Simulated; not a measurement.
The input, for the program:

```yaml
crystal:
  periodic: [false, false, false]
  atoms:
    - {symbol: Al, position_ang: [0.000000, -0.168415, 2.283727]}
    - {symbol: Na, position_ang: [0.000000, 0.104865, -2.854052]}
    - {symbol: H, position_ang: [0.000000, 2.116467, 3.964037]}
basis:
  gaussian: {orbitals: cc-pVDZ}
magnetization: {spin_polarized: false, initial_magnetization: 1}
correlation: {active_space: {ras: {orbitals: [2, 1, 28], electrons: 5, max_holes: 3, max_particles: 3}, fixed_orbitals: true}}
scf: {lower_state_search: off}
```

```sh
$ dft run in.yaml --threads 1 --pin off --events-out ev --progress --plain --max-ram 2393MiB
```

Output:

```
these checks for a lower state are left out or cut short: stability, starts, cluster_reference, orbital_swaps, neighbouring_geometries, increment
391 factors; integrals over basis functions are off by at most 6.5e-4 eV
mean field evaluation 1: about -10998.3062 eV, gradient 1.0e1 eV
mean field evaluation 2: about -10998.3068 eV, gradient 1.0e1 eV
mean field evaluation 4: about -10999.5247 eV, gradient 7.2e-1 eV
mean field evaluation 8: about -10999.5317 eV, gradient 6.8e-4 eV
mean field -10999.53172337 eV, -404.2253350835 hartree, gradient 1.8e-6 eV, S^2 0.750000; 0 other end points of the search recorded, 0 dependent functions left out
reference -10999.53172337 eV, -404.2253350835 hartree; 13, 12 occupied and 28, 29 virtual orbitals, 391 factors
state -11001.82887162 eV, -404.3097537246 hartree
Total energy: -11001.82887162 eV, -404.3097537246 hartree
Checks for a lower state left out: stability, starts, cluster_reference, orbital_swaps, neighbouring_geometries, increment
```

Natural occupations: 1.9124 1.8139 0.9975 0.1638 0.0370 0.0370 0.0092 0.0066 0.0062 0.0053 0.0043 0.0015 0.0012 0.0007 0.0007 0.0007 0.0006 0.0003 0.0003 0.0003 0.0002 0.0001 0.0000 0.0000.

Ran on 1 thread of Arm Neoverse N1, shared host: 3.6 s wall, 0.18 GiB peak host memory.
